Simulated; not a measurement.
in.yaml

```yaml
crystal:
  periodic: [false, false, false]
  atoms:
    - {symbol: Mo, position_ang: [0.000000, 0.000000, 0.000000]}
    - {symbol: H, position_ang: [0.000000, 0.431079, 1.795720]}
    - {symbol: H, position_ang: [0.000000, -0.431079, 1.795720]}
    - {symbol: H, position_ang: [0.000000, 0.431079, -1.795720]}
    - {symbol: H, position_ang: [0.000000, -0.431079, -1.795720]}
basis:
  gaussian: {orbitals: def2-SVP}
total_charge: 1
magnetization: {spin_polarized: false, initial_magnetization: 3}
hamiltonian: {xc: r2scan}
correlation: {active_space: {window: {electrons: 5, orbitals: 5}}}
```

```sh
$ dft run in.yaml --threads 1 --pin off --events-out ev --progress --plain --max-ram 2393MiB
```

Question: What does the program do with this input?

Answer: Refused. The input was made wrong on purpose (active space on a functional), so the run isn't a sound calculation of what was asked.
```
Error: invalid value for `correlation.active_space`: it starts from restricted Hartree–Fock orbitals; set hamiltonian.xc: hf without magnetization.spin_polarized
```

The run behind this (5 atoms in its input) lasted 0.04 s of wall time on one thread of Intel Xeon at 2.5 GHz. The host was shared, and the program was a development build.
